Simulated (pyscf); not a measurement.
**Hydrogen abstraction by an H atom from ammonia bound to a germylene: Cl–GeH: [singlet] + H atom (H•) + ammonia (NH₃) → H₂N–GeH•–Cl + hydrogen (H₂)**

Gas phase, doublet surface, charge 0. Bonds broken: N5–H6. Bonds formed: Ge1–N5, H3–H6. PySCF, gas phase, ωB97X-D3(BJ)/def2-SVP geometries.

Transition state (Å):

```xyz
8

Ge     1.0197    -0.3696    -0.9774
Cl    -0.8615    -0.1935    -2.1987
H      0.4061     2.8945     0.5124
H      0.5215    -1.6024    -0.0832
N      0.0290     0.6994     0.5226
H      0.2973     1.9952     0.4693
H      0.2149     0.5006     1.5103
H     -0.9834     0.7280     0.3567
```

One imaginary mode, 1659i cm⁻¹; descent along it reached the two sides named, in the forms told below.

```
bond    change  reactant side (Å)  saddle  product side
------  ------  -----------------  ------  ------------
N5–H6   breaks              1.021   1.324           2.8
Ge1–N5   forms              2.185   2.091         1.829
H3–H6    forms                2.9   0.907         0.760
```

Electronic energies relative to the separated reactants (kJ/mol):

```json
[
 {"level": "ωB97X-D3(BJ)/def2-TZVP", "barrier": "-38.2", "reaction energy": "-223.9", "reverse barrier": "185.8"},
 {"level": "PBE/def2-TZVP", "barrier": "-80.4", "reaction energy": "-211.3", "reverse barrier": "131.0"},
 {"level": "r²SCAN/def2-TZVP", "barrier": "-85.6", "reaction energy": "-239.2", "reverse barrier": "153.7"},
 {"level": "B3LYP-D3(BJ)/def2-TZVP", "barrier": "-67.5", "reaction energy": "-217.8", "reverse barrier": "150.3"},
 {"level": "PBE0-D3(BJ)/def2-TZVP", "barrier": "-60.1", "reaction energy": "-219.8", "reverse barrier": "159.6"},
 {"level": "M06-2X/def2-TZVP", "barrier": "-34.2", "reaction energy": "-239.1", "reverse barrier": "204.9"},
 {"level": "ωB97M-D3(BJ)/def2-TZVP", "barrier": "-31.4", "reaction energy": "-209.7", "reverse barrier": "178.3"},
 {"level": "HF/def2-TZVP", "barrier": "43.2", "reaction energy": "-178.4", "reverse barrier": "221.6"}
]
```

With ωB97M-D3(BJ)/def2-TZVP energies and thermal terms (ideal gas, 1 atm, RRHO with modes under 100 cm⁻¹ raised to 100, one conformer, R ln 2 for rigid chiral ones), in kJ/mol:

```
T (K)    ΔH‡    ΔG‡      ΔH      ΔG
-----  -----  -----  ------  ------
298    -33.2   37.7  -206.0  -168.1
600    -32.5  109.6  -203.1  -130.7
900    -28.8  179.8  -199.8   -95.2
1200   -24.4  248.7  -197.0   -60.7
```

On the reactant side the descent ends in an adduct with a Ge–N contact (not fully relaxed), 110.2 kJ/mol under the separated species and 72.0 kJ/mol under the saddle at ωB97X-D3(BJ)/def2-TZVP. At ωB97X-D3(BJ), PBE, r²SCAN, B3LYP-D3(BJ), PBE0-D3(BJ), M06-2X, ωB97M-D3(BJ) the saddle lies under the separated reactants, which points to a path from their complex (located at ωB97X-D3(BJ) alone). What is counted as formed (Ge–N) is already present as a longer contact in the reactant adduct; forming that adduct is a step of its own. This is the saddle that the search found; another between the same sides may lie lower. Elements up to Kr have no core potential and no relativistic terms here.
